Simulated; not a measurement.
**Loss of CH3F: C3H5FO → C2H2O + CH3F**

Species: C3H5FO `CC1OC1F`, singlet; C2H2O `C=C=O`, singlet; CH3F (fluoromethane) `CF`, singlet. 

Shapes, held fixed at every level: PBE0-D4/def2-TZVP. Programs: an electronic-structure code. The zero-point and thermal change to 298 K, harmonic and unscaled (PBE0-D4/def2-TZVP), is -12.6 kJ/mol.

```csv
level,kind,ΔH(298 K) (kJ/mol),less CCSD(T)/CBS estimate
HF/def2-SVP,Hartree–Fock,+4.9,-21.9
HF/def2-TZVPP,Hartree–Fock,-12.5,-39.3
PBE-D4/def2-TZVPP,GGA,+27.4,+0.6
wB97X-V/def2-TZVPP,range-separated hybrid,+40.6,+13.8
MP2/def2-SVP,perturbation theory,+31.5,+4.7
CCSD/def2-SVP,coupled cluster or CI,+31.3,+4.5
CCSD(T)/def2-TZVPP,coupled cluster or CI,+24.4,-2.4
CCSD(T)/CBS estimate,coupled cluster or CI,+26.8,0.0
```

The highest level, CCSD(T)/CBS estimate, gives ΔH(298 K) = +26.8 kJ/mol; the levels span -12.5 to +40.6. They disagree on the sign: 7 of 8 are positive. The column of differences is taken from that level and isn't an error. No measured value is set beside it here. The CBS estimate extrapolates MP2 from def2-TZVPP and def2-QZVPP and adds CCSD(T) − MP2 in the triple-zeta set, cores frozen.

Timing: 15 of the runs behind this (inputs of 5 to 10 atoms) needed 0.25 s to 1.7 min of wall time each (median 2.4 s), on 2 to 4 threads of Arm Neoverse V1 (where recorded). Some hosts were shared with other jobs. The program was a development build.
